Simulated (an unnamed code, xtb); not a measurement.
Breaking the N1–H2 bond in NH3 (SMILES N) (multiplicity 1 held, fragments rigid). Energies count from the point at 1.014 Å.
Geometry at that point (charge 0, multiplicity 1):
```
atom    x (Å)    y (Å)    z (Å)
----  -------  -------  -------
N      0.0004  -0.0009   0.1116
H     -0.5856  -0.7374  -0.2646
H     -0.3489   0.8782  -0.2523
H      0.9319  -0.1345  -0.2646
```

| level | energy at R = 3.243 Å (kcal/mol) | cost |
|---|---|---|
| GFN2-xTB | 135.24 | - |
| R-HF/cc-pVDZ | 204.95 | - |
| U-HF/cc-pVDZ | 81.14 | - |
| R-MP2/cc-pVDZ | 141.66 | - |
| U-MP2/cc-pVDZ | 108.37 | - |
| R-SCS-MP2/cc-pVDZ | 129.69 | - |
| U-SCS-MP2/cc-pVDZ | 108.05 | - |
| R-CCSD/cc-pVDZ | 119.09 | - |
| U-CCSD/cc-pVDZ | 106.48 | - |
| R-CCSD(T)/cc-pVDZ | 96.33 | - |
| U-CCSD(T)/cc-pVDZ | 107.25 | - |
| R-CCSDT/cc-pVDZ | 107.29 | - |
| R-CCSDT(Q)/cc-pVDZ | 106.72 | - |
| CASSCF(2,2)/cc-pVDZ | 94.76 | - |
| SC-NEVPT2 on CASSCF(2,2)/cc-pVDZ | 107.66 | ×1 |
| FIC-NEVPT4(SD) on CASSCF(2,2)/cc-pVDZ | 106.39 | ×1 |
| FIC-MRCISD on CASSCF(2,2)/cc-pVDZ | 105.73 | - |
| FIC-MRCISD+Q on CASSCF(2,2)/cc-pVDZ | 106.53 | ×2 |

The rows run from 81.14 (U-HF/cc-pVDZ) to 204.95 kcal/mol (R-HF/cc-pVDZ). In cc-pVDZ the value moves U-HF 81.14, U-MP2 108.37, U-CCSD 106.48, U-CCSD(T) 107.25, a shift of 26.11 from U-HF to U-CCSD(T). At this stretched bond R-CCSD (119.09) ends too high and R-CCSD(T) (96.33) falls too low, against 106.72 from R-CCSDT(Q) and 106.53 from FIC-MRCISD+Q: this is a failure of these two methods on a closed-shell reference, not the bond's true energy.

R- and RO- levels are restricted; in cc, def2 and unpolarised 6-31G sets they are followed outwards from rest. Unrestricted levels (U-) break spin symmetry where that is lower. Active spaces are followed from a long bond inwards. Curves can end on different states.

Cores are frozen in the correlated methods.

Doubts at one or more of the structures used: a restricted determinant that unrestricted orbitals would lower (R-HF/cc-pVDZ, R-MP2/cc-pVDZ, R-SCS-MP2/cc-pVDZ, R-CCSD/cc-pVDZ, R-CCSD(T)/cc-pVDZ, R-CCSDT/cc-pVDZ, R-CCSDT(Q)/cc-pVDZ); a spin-contaminated determinant (U-HF/cc-pVDZ, U-MP2/cc-pVDZ, U-SCS-MP2/cc-pVDZ, U-CCSD/cc-pVDZ, U-CCSD(T)/cc-pVDZ); other coupled-cluster roots lie near (R-CCSD/cc-pVDZ, R-CCSD(T)/cc-pVDZ, R-CCSDT/cc-pVDZ, R-CCSDT(Q)/cc-pVDZ); T1 above 0.05 (R-CCSD/cc-pVDZ, R-CCSD(T)/cc-pVDZ, R-CCSDT/cc-pVDZ, R-CCSDT(Q)/cc-pVDZ).

Programs: unnamed code (Gaussian basis) for Hartree–Fock, density functionals and correlated methods; xtb for the GFN methods. Values without a source in brackets are computed. The GFN methods have no spin term and hold the electronic entropy of 300 K.

Costs are rough ratios of core time to SC-NEVPT2 on CASSCF(2,2)/cc-pVDZ (about 0.26 s over the structures, on one shared machine); a dash marks a level with no comparable run of its own.

The unnamed code is a program for electronic structure.
